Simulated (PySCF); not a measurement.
# ROCCSD(T)/STO-3G run of SiH3O (SMILES [O][SiH3])

Aim: the energy change on altering one bond length of SiH3O at ROCCSD(T)/STO-3G, from 2 runs. The job is set up through a Python script.

Program for the calculation: PySCF 2.14.0.

15 further runs of the same task are left out: 6 that didn't finish, 9 set aside as unsound or not needed.

## (1) The structure to begin with

The species is SiH3O (5 atoms), meant as a doublet with charge 0. SMILES: `[O][SiH3]`. The coordinates come from a GFN2-xTB relaxation.

Bond lengths: O1–Si2 1.530 Å, Si2–H3 1.490 Å, Si2–H4 1.494 Å, Si2–H5 1.496 Å. Angles: O1–Si2–H3 115.3°, O1–Si2–H4 114.5°, O1–Si2–H5 114.3°, H3–Si2–H4 104.6°, H3–Si2–H5 104.2°, H4–Si2–H5 102.6°.

## (2) The energy at ROCCSD(T)/STO-3G

Contents of input.py:

```python
from pyscf import gto, cc

mol = gto.Mole()
mol.atom = '''
O       -1.416610       0.267850       0.690210
Si      -0.065850       0.007840       0.019870
H       -0.120650      -0.242400      -1.447490
H        0.685890      -1.159260       0.572930
H        0.917210       1.125960       0.164480
'''
mol.charge = 0
mol.verbose = 3
mol.max_memory = 1860
mol.basis = 'sto-3g'
mol.spin = 1
mol.build()

myscf = mol.ROHF()
myscf.conv_tol = 1e-10
myscf.kernel()
if not myscf.converged:
    myscf = myscf.newton().run(myscf.mo_coeff, myscf.mo_occ)

mycc = cc.CCSD(myscf, frozen=6)
mycc.kernel()
e_t = mycc.ccsd_t()
etot = mycc.e_tot + e_t
print(f'total energy: {etot:.8f} hartree')
```

The run is started by

```console
$ OMP_NUM_THREADS=1 python input.py
```

The program printed:

```text
converged SCF energy = -361.129551905858

WARN: RCCSD method does not support ROHF method. ROHF object is converted to UHF object and UCCSD method is called.

E(UCCSD) = -361.2086834894878  E_corr = -0.07913158362933738
UCCSD(T) correction = -0.00143162850560158
total energy: -361.21011512 hartree
```

It took 1.1 s on 1 thread of Arm Neoverse V1, shared host; peak memory 0.12 GiB.

## (3) The distorted shape

Contents of run.py:

```python
from pyscf import gto, scf, cc

mol = gto.Mole()
mol.atom = '''
O     -3.048552     0.083571     1.249653
Si    -0.495985    -0.407776    -0.017106
H     -0.599542    -0.880662    -2.790014
H      0.924598    -2.613276     1.028026
H      1.733276     2.127756     0.310822
'''
mol.max_memory = 1860
mol.unit = 'bohr'
mol.spin = 1
mol.verbose = 3
mol.charge = 0
mol.basis = 'sto-3g'
mol.build()

mf = scf.ROHF(mol)
mf.conv_tol = 1e-10
mf.kernel()
if not mf.converged:
    mf = mf.newton().run(mf.mo_coeff, mf.mo_occ)

mycc = cc.CCSD(mf, frozen=6)
mycc.kernel()
e_t = mycc.ccsd_t()
energy = mycc.e_tot + e_t
print('E = %.10f Eh' % energy)
```

The run is started by

```console
$ OMP_NUM_THREADS=1 python run.py
```

The program printed:

```text
converged SCF energy = -361.083474485476

WARN: RCCSD method does not support ROHF method. ROHF object is converted to UHF object and UCCSD method is called.

E(UCCSD) = -361.1743108430086  E_corr = -0.09083635753249293
UCCSD(T) correction = -0.00203355491137931
E = -361.1763443979 Eh
```

Wall time 1.2 s (1 thread of Arm Neoverse V1, shared host); peak memory 0.12 GiB.

## (4) Summary of results

Level: ROCCSD(T)/STO-3G, 6 core orbitals frozen.

```
                                                          quantity          value
                                         first shape: total energy  -361.21012 Eh
                 first shape: dipole moment (Hartree–Fock density)         0.51 D
          first shape: correlation energy (6 core orbitals frozen)      -80.6 mEh
                                       first shape: (T) correction      -1.43 mEh
                    first shape: ⟨S²⟩ of the reference determinant          0.750
                                        first shape: T1 diagnostic          0.016
                                     distorted shape: total energy  -361.17634 Eh
             distorted shape: dipole moment (Hartree–Fock density)         0.66 D
      distorted shape: correlation energy (6 core orbitals frozen)      -92.9 mEh
                                   distorted shape: (T) correction      -2.03 mEh
                distorted shape: ⟨S²⟩ of the reference determinant          0.750
                                    distorted shape: T1 diagnostic          0.069
energy change with the Si2–H5 bond stretched from 1.496 to 1.795 Å       0.919 eV
```

In words: With the Si2–H5 bond stretched from 1.496 to 1.795 Å the energy rises by 0.92 eV (88.7 kJ/mol). The first shape isn't relaxed at this level, so the change isn't measured from a minimum. The minimal basis adds a large error of its own. The triples (first shape) make up 1.8 % of the correlation energy. The T1 diagnostic (distorted shape) of 0.069 is above the customary mark for such species, so a single reference may not serve. Mulliken charges (distorted shape) of the mean-field density run from -0.34 on O1 to +0.83 on Si2; they depend strongly on the basis. The triples (distorted shape) make up 2.2 % of the correlation energy.
